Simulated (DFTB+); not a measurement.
**DFTB2 run of C2H3OS− (SMILES CC(=O)[S-])**

Aim: the energy change on altering one bond length of C2H3OS− at DFTB2, from 2 runs. 

The calculation is run with DFTB+ 25.1.

4 further runs of the same task are left out: 1 that didn't finish, 3 set aside as unsound or not needed.

## Step 1: The system as given

C2H3OS−: 7 atoms, total charge -1, spin state singlet. As SMILES, `CC(=O)[S-]`. The coordinates come from a GFN2-xTB relaxation.

Bond lengths: C1–C2 1.536 Å, C2–O3 1.228 Å, C2–S4 1.690 Å, C1–H5 1.091 Å, C1–H6 1.091 Å, C1–H7 1.088 Å. Angles: C1–C2–O3 119.7°, C1–C2–S4 114.1°, O3–C2–S4 126.2°, C2–C1–H5 110.3°, C2–C1–H6 108.7°, C2–C1–H7 110.3°, H5–C1–H6 108.9°, H5–C1–H7 110.3°, H6–C1–H7 108.4°.

## Step 2: Energy and forces at DFTB2

geo.xyz reads:

```xyz
7

C      0.169900     0.668060    -0.006720
C     -0.079780    -0.843810     0.092710
O      0.628570    -1.530080     0.824940
S     -1.374010    -1.392440    -0.845740
H      1.186650     0.905250     0.310040
H     -0.533540     1.181790     0.650110
H      0.002210     1.011240    -1.025350
```

dftb_in.hsd reads:

```
Geometry = xyzFormat {
  <<< "geo.xyz"
}

Hamiltonian = DFTB {
  SCC = Yes
  SlaterKosterFiles = Type2FileNames {
    Prefix = "slakos/"
    Separator = ""
    Suffix = ".spl"
    LowerCaseTypeName = Yes
  }
  MaxAngularMomentum = {
    C = "p"
    O = "p"
    S = "d"
    H = "s"
  }
  Charge = -1
  SCCTolerance = 1e-08
  MaxSCCIterations = 300
  Filling = Fermi {
    Temperature [Kelvin] = 300
  }
  SpinPolarisation = Colinear {
    UnpairedElectrons = 0
  }
  SpinConstants = {
    ShellResolvedSpin = No
    C = -0.023
    O = -0.028
    S = -0.016
    H = -0.072
  }
}

Analysis = {
  PrintForces = Yes
}

Options = {
  WriteResultsTag = Yes
}

InputVersion = 25.1
```

Command:

```console
$ dftb+ > output.log
```

The log of the run:

```text
|  DFTB+ development version (commit: a23bfb2)

Reading input file 'dftb_in.hsd'
Parser version: 14

--------------------------------------------------------------------------------
Reading SK-files:
./slakos/cc.spl
./slakos/co.spl
./slakos/cs.spl
./slakos/ch.spl
./slakos/oo.spl
./slakos/os.spl
./slakos/oh.spl
./slakos/ss.spl
./slakos/sh.spl
./slakos/hh.spl
Done.

Processed input in HSD format written to 'dftb_pin.hsd'

Starting initialization...
--------------------------------------------------------------------------------
WARNING!
-> Dipole printed for a charged system : origin dependent quantity
OpenMP threads:              1
Chosen random seed:          159282590
Current stacksize:           unlimited
Mode:                        Static calculation
Self consistent charges:     Yes
SCC-tolerance:                 0.100000E-07
Max. scc iterations:                    300
Shell resolved Hubbard:      No
Spin polarisation:           Yes
Nr. of up electrons:            12.000000
Nr. of down electrons:          12.000000
Periodic boundaries:         No
Electronic solver:           Relatively robust
Mixer:                       Broyden mixer
Mixing parameter:                  0.200000
Nr. of chrg. vec. in memory:            300
Max. SCC-cycles:                        300
Electronic temperature:              0.950045E-03 H      0.258520E-01 eV
Initial charges:             Set automatically (system chrg:  -0.100E+01)
Included shells:             C:  s, p
                             O:  s, p
                             S:  s, p, d
                             H:  s
Spin coupling constants:     C   1(s)-1(s):  -0.230000E-01
                             C   1(s)-2(p):  -0.230000E-01
                             C   2(p)-1(s):  -0.230000E-01
                             C   2(p)-2(p):  -0.230000E-01
                             O   1(s)-1(s):  -0.280000E-01
                             O   1(s)-2(p):  -0.280000E-01
                             O   2(p)-1(s):  -0.280000E-01
                             O   2(p)-2(p):  -0.280000E-01
                             S   1(s)-1(s):  -0.160000E-01
                             S   1(s)-2(p):  -0.160000E-01
                             S   1(s)-3(d):  -0.160000E-01
                             S   2(p)-1(s):  -0.160000E-01
                             S   2(p)-2(p):  -0.160000E-01
                             S   2(p)-3(d):  -0.160000E-01
                             S   3(d)-1(s):  -0.160000E-01
                             S   3(d)-2(p):  -0.160000E-01
                             S   3(d)-3(d):  -0.160000E-01
                             H   1(s)-1(s):  -0.720000E-01
Extra options:
                             Mulliken analysis
                             Force calculation
Force type                   original

--------------------------------------------------------------------------------

***  Geometry step: 0

 iSCC Total electronic   Diff electronic      SCC error
    1   -0.10515666E+02    0.00000000E+00    0.52608641E+00
    2   -0.10464815E+02   -0.10515666E+02    0.50866459E+00
    3   -0.10556428E+02    0.50851357E-01    0.22319904E+00
    4   -0.10570063E+02   -0.91613149E-01    0.76779777E-01
    5   -0.10571944E+02   -0.13634883E-01    0.10527159E-01
    6   -0.10571967E+02   -0.18810169E-02    0.32970244E-02
    7   -0.10571975E+02   -0.23164884E-04    0.15951727E-02
    8   -0.10571978E+02   -0.80782119E-05    0.18126258E-02
    9   -0.10571978E+02   -0.26942811E-05    0.62452609E-03
   10   -0.10571979E+02   -0.90694115E-06    0.42566569E-03
   11   -0.10571979E+02   -0.76485689E-07    0.27464543E-05
   12   -0.10571979E+02   -0.62236637E-07    0.13074401E-05
   13   -0.10571979E+02   -0.20712321E-11    0.24082270E-06
   14   -0.10571979E+02   -0.58442140E-12    0.50589946E-08

Total Energy:                      -10.3516327715 H         -281.6823 eV
Extrapolated to 0K:                -10.3516327715 H         -281.6823 eV
Total Mermin free energy:          -10.3516327715 H         -281.6823 eV
Force related energy:              -10.3516327715 H         -281.6823 eV

--------------------------------------------------------------------------------
--------------------------------------------------------------------------------
SCC                                    +       0.01 ( 85.4%)       0.01 ( 88.2%)
--------------------------------------------------------------------------------
Missing                                +       0.00 ( 14.6%)       0.00 ( 11.8%)
Total                                  =       0.02 (100.0%)       0.02 (100.0%)
--------------------------------------------------------------------------------
```

detailed.out:

```text
Fermi distribution function

Calculation with static geometry

********************************************************************************
 iSCC Total electronic   Diff electronic      SCC error
   14   -0.10571979E+02   -0.58442140E-12    0.50589946E-08
********************************************************************************

 Total charge:    -1.00000000

 Atomic gross charges (e)
 Atom           Charge
    1      -0.24573090
    2       0.40683949
    3      -0.51305606
    4      -0.76120370
    5       0.02803191
    6       0.03853329
    7       0.04658598

Nr. of electrons (up):     12.00000000
Atom populations (up)
 Atom       Population
    1       2.12286545
    2       1.79658025
    3       3.25652803
    4       3.38060185
    5       0.48598405
    6       0.48073335
    7       0.47670701

l-shell populations (up)
 Atom Sh.   l       Population
    1   1   0       0.63324626
    1   2   1       1.48961919
    2   1   0       0.57049593
    2   2   1       1.22608433
    3   1   0       0.88254063
    3   2   1       2.37398740
    4   1   0       0.92983029
    4   2   1       2.43652784
    4   3   2       0.01424372
    5   1   0       0.48598405
    6   1   0       0.48073335
    7   1   0       0.47670701

Orbital populations (up)
 Atom Sh.   l   m       Population  Label
    1   1   0   0       0.63324626  s
    1   2   1  -1       0.53534822  p_y
    1   2   1   0       0.47976435  p_z
    1   2   1   1       0.47450663  p_x
    2   1   0   0       0.57049593  s
    2   2   1  -1       0.40496311  p_y
    2   2   1   0       0.40640139  p_z
    2   2   1   1       0.41471983  p_x
    3   1   0   0       0.88254063  s
    3   2   1  -1       0.86697587  p_y
    3   2   1   0       0.73028040  p_z
    3   2   1   1       0.77673113  p_x
    4   1   0   0       0.92983029  s
    4   2   1  -1       0.94173414  p_y
    4   2   1   0       0.79473641  p_z
    4   2   1   1       0.70005729  p_x
    4   3   2  -2       0.00065546  d_xy
    4   3   2  -1       0.00151582  d_yz
    4   3   2   0       0.00705826  d_z2
    4   3   2   1       0.00115398  d_xz
    4   3   2   2       0.00386020  d_x2-y2
    5   1   0   0       0.48598405  s
    6   1   0   0       0.48073335  s
    7   1   0   0       0.47670701  s

Nr. of electrons (down):     12.00000000
Atom populations (down)
 Atom       Population
    1       2.12286545
    2       1.79658025
    3       3.25652803
    4       3.38060185
    5       0.48598405
    6       0.48073335
    7       0.47670701

l-shell populations (down)
 Atom Sh.   l       Population
    1   1   0       0.63324626
    1   2   1       1.48961919
    2   1   0       0.57049593
    2   2   1       1.22608433
    3   1   0       0.88254063
    3   2   1       2.37398740
    4   1   0       0.92983029
    4   2   1       2.43652784
    4   3   2       0.01424372
    5   1   0       0.48598405
    6   1   0       0.48073335
    7   1   0       0.47670701

Orbital populations (down)
 Atom Sh.   l   m       Population  Label
    1   1   0   0       0.63324626  s
    1   2   1  -1       0.53534822  p_y
    1   2   1   0       0.47976435  p_z
    1   2   1   1       0.47450663  p_x
    2   1   0   0       0.57049593  s
    2   2   1  -1       0.40496311  p_y
    2   2   1   0       0.40640139  p_z
    2   2   1   1       0.41471983  p_x
    3   1   0   0       0.88254063  s
    3   2   1  -1       0.86697587  p_y
    3   2   1   0       0.73028040  p_z
    3   2   1   1       0.77673113  p_x
    4   1   0   0       0.92983029  s
    4   2   1  -1       0.94173414  p_y
    4   2   1   0       0.79473641  p_z
    4   2   1   1       0.70005729  p_x
    4   3   2  -2       0.00065546  d_xy
    4   3   2  -1       0.00151582  d_yz
    4   3   2   0       0.00705826  d_z2
    4   3   2   1       0.00115398  d_xz
    4   3   2   2       0.00386020  d_x2-y2
    5   1   0   0       0.48598405  s
    6   1   0   0       0.48073335  s
    7   1   0   0       0.47670701  s

Spin  up
Fermi level:                         0.1255597829 H            3.4167 eV
Band energy:                        -2.1037726075 H          -57.2466 eV
TS:                                  0.0000000000 H            0.0000 eV
Band free energy (E-TS):            -2.1037726075 H          -57.2466 eV
Extrapolated E(0K):                 -2.1037726075 H          -57.2466 eV
Input / Output electrons (up):     12.0000000000     12.0000000000

Spin  down
Fermi level:                         0.1255597829 H            3.4167 eV
Band energy:                        -2.1037726075 H          -57.2466 eV
TS:                                  0.0000000000 H            0.0000 eV
Band free energy (E-TS):            -2.1037726075 H          -57.2466 eV
Extrapolated E(0K):                 -2.1037726075 H          -57.2466 eV
Input / Output electrons (down):     12.0000000000     12.0000000000

Energy H0:                         -10.7376328243 H         -292.1859 eV
Energy SCC:                          0.1656542200 H            4.5077 eV
Energy SPIN:                         0.0000000000 H            0.0000 eV
Total Electronic energy:           -10.5719786042 H         -287.6782 eV
Repulsive energy:                    0.2203458327 H            5.9959 eV
Total energy:                      -10.3516327715 H         -281.6823 eV
Extrapolated to 0:                 -10.3516327715 H         -281.6823 eV
Total Mermin free energy:          -10.3516327715 H         -281.6823 eV
Force related energy:              -10.3516327715 H         -281.6823 eV

Non-constrained calculation

SCC converged

Total Forces
    1      0.004614883626     -0.006488542429      0.005457541774
    2      0.001057651519      0.009164036644     -0.001330406404
    3      0.017955704327     -0.006341628156      0.016036829304
    4     -0.027855168112     -0.013278697863     -0.019733087863
    5      0.005655128642      0.006284831094      0.000965709495
    6     -0.002359954967      0.005843656780      0.003114542369
    7      0.000931754965      0.004816343931     -0.004511128675

Maximal derivative component:        0.278552E-01 au

Warning: dipole moment is not defined absolutely!
Dipole moment:    1.25101840    2.75052043    0.46465396 au
Dipole moment:    3.17977186    6.99112615    1.18103267 Debye
```

Run time: 0.12 s. Hardware: 1 thread of Intel Xeon Platinum 8259CL at 2.50GHz (Skylake/Cascade Lake), shared host.

(Continued in part 2 of 2.)
